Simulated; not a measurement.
System: NO, net charge 0, doublet state. SMILES: [N][O]
Geometry: optimised at B3LYP-D3(BJ)/def2-TZVP.

Wanted: vertical ionisation energy (to the singlet state of charge +1; each state is the SCF solution reached for its spin; for the singlet the Hartree-Fock reference is unstable and T1 is 0.022), in eV. Correlated levels leave the core frozen unless marked. Open shells are spin-unrestricted. No spin-orbit coupling. Non-relativistic. CBS(X,Y): correlation extrapolated as X^-3; Hartree-Fock from the larger set.

```csv
level,program,vertical ionisation energy (eV)
CAM-B3LYP/def2-TZVPD,unnamed code,[?]
CCSD/aug-cc-pVDZ,unnamed code,[?]
CCSD/def2-TZVPPD,unnamed code,9.63
"CCSD(T)/CBS(aug-cc-pVTZ,aug-cc-pVQZ)",unnamed code,9.63
```

Question: What belongs in the gaps?

Answer: 
- CAM-B3LYP/def2-TZVPD, vertical ionisation energy (eV): 10.27
- CCSD/aug-cc-pVDZ, vertical ionisation energy (eV): 9.45
